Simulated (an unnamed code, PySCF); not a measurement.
Reaction (SMILES): F[C](F)F -> F[C-](F)F (an electron is taken up)
Geometries: B3LYP-D3(BJ)/def2-TZVP minima from the unnamed code.

Wanted: adiabatic electron affinity (0 K, with B3LYP-D3(BJ) harmonic zero-point energies from PySCF), positive where the reaction releases energy, in eV. Valence correlation only, unless marked. Open shells are spin-unrestricted. No spin-orbit coupling. Non-relativistic. Anions need diffuse functions: aug- sets have them; def2-D sets add few. CBS marks a two-point X^-3 extrapolation of the correlation energy; Hartree-Fock from the larger set. The bracket is a focal-point correction in the basis named.

```json
[
 {"level": "BLYP-D4/def2-TZVPD", "program": "unnamed code + dftd4", "adiabatic electron affinity (eV)": "1.86"},
 {"level": "BHLYP-D4/def2-TZVPD", "program": "unnamed code + dftd4", "adiabatic electron affinity (eV)": "1.44"},
 {"level": "BHLYP/def2-TZVPD", "program": "unnamed code", "adiabatic electron affinity (eV)": "1.43"},
 {"level": "B2GP-PLYP/def2-TZVPD", "program": "unnamed code", "adiabatic electron affinity (eV)": "1.64"},
 {"level": "PBE-QIDH/def2-TZVPD", "program": "unnamed code", "adiabatic electron affinity (eV)": "1.46"},
 {"level": "CCSD/aug-cc-pVDZ", "program": "unnamed code", "adiabatic electron affinity (eV)": "1.78"},
 {"level": "RI-MP2/CBS(aug-cc-pVTZ,aug-cc-pVQZ)+[CCSD(T)-MP2]/aug-cc-pVTZ", "program": "unnamed code", "adiabatic electron affinity (eV)": "1.81"}
]
```
